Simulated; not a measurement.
Two structures of C$_{3}$H$_{7}$F, singlet, reached by relaxing down either side of one saddle point (PBE0-D4/def2-TZVP). Energies are electronic, without zero-point energy. Basis: def2-TZVPP and def2-QZVPP; cores frozen in the correlated methods. Extrapolation: Hartree–Fock as exp(−7.88 √X), correlation as X^−2.97. First:

| atom | x (Å) | y (Å) | z (Å) |
| --- | --- | --- | --- |
| F1 | -1.7395 | 0.0720 | -0.3414 |
| C2 | -0.3727 | -0.2078 | -0.3895 |
| H3 | -0.2278 | -0.8519 | -1.2649 |
| C4 | 0.0016 | -0.9505 | 0.8683 |
| C5 | 0.3693 | 1.0919 | -0.5735 |
| H6 | 1.4407 | 0.9053 | -0.6771 |
| H7 | 0.0211 | 1.6089 | -1.4690 |
| H8 | 0.2133 | 1.7440 | 0.2892 |
| H9 | -0.1606 | -0.3190 | 1.7450 |
| H10 | -0.6004 | -1.8544 | 0.9734 |
| H11 | 1.0549 | -1.2386 | 0.8394 |

Second:

```tsv
atom	x (Å)	y (Å)	z (Å)
F1	-2.2293	1.2809	0.1935
C2	0.2625	-0.3269	-0.5277
H3	-0.1161	-0.8494	-1.4046
C4	0.2631	-1.0944	0.7474
C5	0.6796	0.9292	-0.6672
H6	1.0759	1.4897	0.1744
H7	0.6615	1.4287	-1.6290
H8	-1.3742	1.0614	-0.1151
H9	0.6524	-0.4990	1.5748
H10	-0.7485	-1.4229	1.0027
H11	0.8732	-1.9975	0.6508
```

Q: Which bonds change from the first to the second?

A: C₃H₇F (CC(C)F) → C₃H₆ (C=CC) + HF; bonds formed: F1–H8; bonds broken: F1–C2, C5–H8.

Q: Give the saddle point's structure and its height above each. (An estimate is asked for; the value comes from the calculation.)

A: The calculation gives: 254.2 kJ/mol above the first and 203.4 kJ/mol above the second (CCSD(T) at an estimated basis limit (MP2 extrapolated from triple and quadruple zeta, plus CCSD(T) − MP2 in triple zeta)).
```
atom    x (Å)    y (Å)    z (Å)
  F1  -1.7896   0.6077   0.0385
  C2  -0.0770  -0.2179  -0.4298
  H3  -0.5367  -0.7048  -1.2828
  C4   0.1303  -1.0427   0.7773
  C5   0.5106   1.0418  -0.6087
  H6   1.2089   1.3931   0.1433
  H7   0.6403   1.4172  -1.6167
  H8  -0.7102   1.2905  -0.2404
  H9   0.3562  -0.4222   1.6445
 H10  -0.7298  -1.6744   0.9888
 H11   0.9970  -1.6883   0.5859
```

No T1 diagnostic of these runs exceeds 0.019.

For scale, one of the runs: CCSD(T)/def2-TZVPP, 222 basis functions, launched by `dft run in.yaml --threads 4 --pin off --events-out ev --progress --plain --max-ram 9574MiB`. The run took 23 s on 4 CPU threads of an Intel Xeon 6975P-C (shared host), with 4.2 GiB of host memory at its peak.
